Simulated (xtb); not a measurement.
**triplet C4H6S: GFN1-xTB**

What is the solvation energy at fixed shape (GBSA, chcl3) of triplet C4H6S at GFN1-xTB? 

Program for the calculation: xtb 6.7.1.

5 further runs of the same task are left out: 5 set aside as unsound or not needed.

## 1. Starting point

C4H6S has 11 atoms, charge 0, and is taken as a triplet. As SMILES of the parent species, `CCC=C=S`. Geometry: relaxed at GFN2-xTB. This is one conformer, not always the lowest. That shape belongs to the parent species and isn't relaxed for this state.

Bond lengths: C1–C2 1.527 Å, C2–C3 1.508 Å, C3–C4 1.296 Å, C4–S5 1.560 Å, C1–H6 1.087 Å, C1–H7 1.088 Å, C1–H8 1.088 Å, C2–H9 1.093 Å, C2–H10 1.091 Å, C3–H11 1.081 Å. Some angles: C1–C2–C3 110.9°, C2–C3–C4 124.1°, C3–C4–S5 178.9°, C1–C2–H9 109.6°, C1–C2–H10 109.9°, C3–C2–H9 108.6°, C3–C2–H10 109.4°, C2–C1–H6 110.4°, C2–C1–H7 110.1°, C2–C1–H8 110.7°.

## 2. Energy and gradient at GFN1-xTB

geo.gen

```
11 C
 C S H
   1  1     -0.71316000     -0.14563000      1.26569000
   2  1      0.54554000      0.04320000      0.42268000
   3  1      0.30021000     -0.36225000     -1.00924000
   4  1      0.31322000      0.46078000     -2.00964000
   5  2      0.34921000      1.46836000     -3.20026000
   6  3     -1.52086000      0.47544000      0.88558000
   7  3     -0.51768000      0.13446000      2.29824000
   8  3     -1.03731000     -1.18380000      1.24439000
   9  3      1.35283000     -0.57324000      0.82695000
  10  3      0.86151000      1.08668000      0.45474000
  11  3      0.06649000     -1.40400000     -1.17915000
```

Run with:

```bash
xtb geo.gen -c 0 -u 2 --gfn 1 --grad > run.log 2> xtb.err
```

The program printed:

```text
* xtb version 6.7.1
[...]
          :  # basis functions                  38          :
[...]
          :  # electrons                        28          :
[...]
          :  Hamiltonian                  GFN1-xTB          :
[...]
          :  net charge                          0          :
          :  unpaired electrons                  2          :
[...]
   *** convergence criteria satisfied after 10 iterations ***
[...]
         ::                     SUMMARY                     ::
         :::::::::::::::::::::::::::::::::::::::::::::::::::::
         :: total energy             -15.226123149622 Eh    ::
         :: gradient norm              0.064581078838 Eh/a0 ::
         :: HOMO-LUMO gap              1.849394575501 eV    ::
         ::.................................................::
         :: SCC energy               -15.451985545539 Eh    ::
         :: -> electrostatic           0.002681936682 Eh    ::
         :: repulsion energy           0.229683065352 Eh    ::
         :: dispersion energy         -0.003820669435 Eh    ::
         :: halogen bond corr.         0.000000000000 Eh    ::
         :: add. restraining           0.000000000000 Eh    ::
         :: total charge              -0.000000000000 e     ::
         :::::::::::::::::::::::::::::::::::::::::::::::::::::
[...]
        15        1.0000           -0.2853756              -7.7655 (HOMO)
        16                         -0.2174116              -5.9161 (LUMO)
[...]
     #   Z sym  total        # sym  WBO       # sym  WBO       # sym  WBO
 ---------------------------------------------------------------------------
     1   6 C    3.995 --     8 H    0.988     6 H    0.988     2 C    0.987
                             7 H    0.985
     2   6 C    3.995 --     3 C    0.999     1 C    0.987    10 H    0.979
                             9 H    0.956
     3   6 C    3.826 --     4 C    1.603     2 C    0.999    11 H    0.944
                             5 S    0.234
     4   6 C    3.593 --     5 S    1.898     3 C    1.603
     5  16 S    2.225 --     4 C    1.898     3 C    0.234
     6   1 H    1.006 --     1 C    0.988
     7   1 H    1.003 --     1 C    0.985
     8   1 H    1.004 --     1 C    0.988
     9   1 H    1.009 --     2 C    0.956
    10   1 H    1.014 --     2 C    0.979
[...]
          | TOTAL ENERGY              -15.226123149622 Eh   |
          | GRADIENT NORM               0.064581078838 Eh/α |
          | HOMO-LUMO GAP               1.849394575501 eV   |
           -------------------------------------------------
[...]
```

Standard error:

```text
normal termination of xtb
```

It took 0.034 s on 1 thread of Intel Xeon 6975P-C (Granite Rapids), shared host.

## 3. Energy and forces at GFN1-xTB (GBSA chcl3)

geo.gen is that of step 2.

Run with:

```bash
xtb geo.gen --gfn 1 --gbsa chcl3 --grad -c 0 -u 2 -P 1 > geo.out 2> xtb.err
```

The program printed, cut to the lines that bear on the results:

```text
* xtb version 6.7.1
[...]
      * Solvation model:               GBSA
        Solvent                        chcl3
[...]
        Solvent mass                       1.1938E+02 g/mol
[...]
          :  # basis functions                  38          :
[...]
          :  # electrons                        28          :
[...]
          :  Hamiltonian                  GFN1-xTB          :
[...]
          :  net charge                          0          :
          :  unpaired electrons                  2          :
[...]
   *** convergence criteria satisfied after 10 iterations ***
[...]
         ::                     SUMMARY                     ::
         :::::::::::::::::::::::::::::::::::::::::::::::::::::
         :: total energy             -15.234937786203 Eh    ::
         :: total w/o Gsasa/hb       -15.227370884065 Eh    ::
         :: gradient norm              0.066578749411 Eh/a0 ::
         :: HOMO-LUMO gap              1.867321518944 eV    ::
         ::.................................................::
         :: SCC energy               -15.460800182121 Eh    ::
         :: -> electrostatic           0.003938074690 Eh    ::
         :: -> Gsolv                  -0.009053827966 Eh    ::
         ::    -> Gelec               -0.001486925828 Eh    ::
         ::    -> Gsasa               -0.011112778769 Eh    ::
         ::    -> Ghb                  0.000000000000 Eh    ::
         ::    -> Gshift               0.003545876630 Eh    ::
         :: repulsion energy           0.229683065352 Eh    ::
         :: dispersion energy         -0.003820669435 Eh    ::
         :: halogen bond corr.         0.000000000000 Eh    ::
[...]
        15        1.0000           -0.2872751              -7.8172 (HOMO)
        16                         -0.2186523              -5.9498 (LUMO)
[...]
          | TOTAL ENERGY              -15.234937786203 Eh   |
          | GRADIENT NORM               0.066578749411 Eh/α |
          | HOMO-LUMO GAP               1.867321518944 eV   |
           -------------------------------------------------
[...]
```

Standard error:

```text
normal termination of xtb
```

It took 0.033 s on 1 thread of Intel Xeon 6975P-C (Granite Rapids), shared host.

## 4. Results

At GFN1-xTB:

| quantity | value |
| --- | --- |
| gas phase: total energy | -15.22612 Eh |
| gas phase: dipole moment | 2.26 D |
| gas phase: HOMO energy (partly filled) | -7.77 eV |
| gas phase: LUMO energy | -5.92 eV |
| gas phase: dispersion energy | -10.03 kJ/mol |
| gas phase: largest force on an atom | 2.346 eV/Å |
| GBSA, chcl3: total energy | -15.23494 Eh |
| GBSA, chcl3: dipole moment | 2.68 D |
| GBSA, chcl3: HOMO energy (partly filled) | -7.82 eV |
| GBSA, chcl3: LUMO energy | -5.95 eV |
| GBSA, chcl3: dispersion energy | -10.03 kJ/mol |
| GBSA, chcl3: solvent term in the energy | -23.8 kJ/mol |
| GBSA, chcl3: largest force on an atom | 2.403 eV/Å |
| energy change from gas to solvent at fixed shape | -0.240 eV |

The solvent model (GBSA, chcl3) lowers the energy by 0.24 eV (−5.5 kcal/mol) at the same shape. Mulliken charges (gas phase) run from -0.08 on S5 to +0.04 on H9. Mulliken charges (GBSA, chcl3) run from -0.10 on S5 to +0.05 on H9.
